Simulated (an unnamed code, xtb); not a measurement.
## Two isomers of C2HCl2F2

We compare I, `F[C](F)C(Cl)Cl`, a doublet, with II, `FC(F)(Cl)[CH]Cl`, a doublet. Both are isolated molecules in the gas phase, relaxed with PBE0-D3(BJ)/def2-SVP; the shapes shown needn't be the lowest conformers.

I (Å):

```tsv
atom	x (Å)	y (Å)	z (Å)
C	1.7746	1.5822	-1.1396
C	2.4353	0.3692	-0.5922
Cl	3.8597	0.8223	0.3454
Cl	1.2840	-0.6014	0.3945
F	1.3841	2.4891	-0.2788
F	0.8550	1.3465	-2.0513
H	2.7504	-0.2758	-1.4212
```

II (Å):

```xyz
7

C     0.5443   -1.1944    1.0907
C     0.1829   -2.4324    0.3610
Cl    2.3287   -1.0565    1.2839
Cl    0.2655   -3.9184    1.1522
F     0.1254   -0.1326    0.3991
F     0.0032   -1.1494    2.3065
H     0.1577   -2.4220   -0.7298
```

Runs give these differences E(II) − E(I): GFN2-xTB −7.4 kcal/mol; HF/STO-3G +1.1 kcal/mol (at GFN2-xTB geometries); r2SCAN-D4/def2-SVP −9.4 kcal/mol (at GFN2-xTB geometries).

Q: Estimate which is lower in electronic energy at CCSD(T)/def2-SVP + ΔMP2/def2-TZVPP, and by roughly how much.

A: The CCSD(T)/def2-SVP + ΔMP2/def2-TZVPP calculation puts structure II lower, by 7.0 kcal/mol.

Level by level:

```tsv
level	geometry	E(II) − E(I) (kcal/mol)	departure from the last row (kcal/mol)	job, with rough time for the two
GFN2-xTB	GFN2-xTB	−7.4	−0.4	optimisation
HF/STO-3G	GFN2-xTB	+1.1	+8.1	single point, 0.28 s
r2SCAN-D4/def2-SVP	GFN2-xTB	−9.4	−2.3	single point, 2.2 s
PBE0-D3(BJ)/def2-SVP	PBE0-D3(BJ)/def2-SVP	−7.7	−0.6	optimisation, 25 s
HF/def2-SVP	PBE0-D3(BJ)/def2-SVP	−6.8	+0.3	part of the CCSD(T) run
MP2/def2-SVP	PBE0-D3(BJ)/def2-SVP	−7.2	−0.2	part of the CCSD(T) run
CCSD(T)/def2-SVP	PBE0-D3(BJ)/def2-SVP	−7.7	−0.7	single point
CCSD(T)/def2-SVP + ΔMP2/def2-TZVPP	PBE0-D3(BJ)/def2-SVP	−7.0		single point, 26 s
```

As drawn, both hold the same kinds of bond in the same numbers.

HF/STO-3G puts the two in the other order. The largest departure from CCSD(T)/def2-SVP + ΔMP2/def2-TZVPP is that of HF/STO-3G, 8.1 kcal/mol. The last row adds to CCSD(T) the change of the MP2 difference between the two basis sets, here +0.7 kcal/mol.

With harmonic frequencies from PBE0-D3(BJ)/def2-SVP (ideal gas, rigid rotor, one conformer each, 1000 K, 1 atm): the zero-point term adds −0.8 kcal/mol; ΔH is −7.3 and ΔG −7.9 kcal/mol.

Open shells are spin-unrestricted. The correlated steps freeze 14 core orbitals. Run with the unnamed code, xtb 6.7.1; the last row on 2 threads of AMD EPYC 9R45 96-Core Processor (Zen 5) on a shared host.
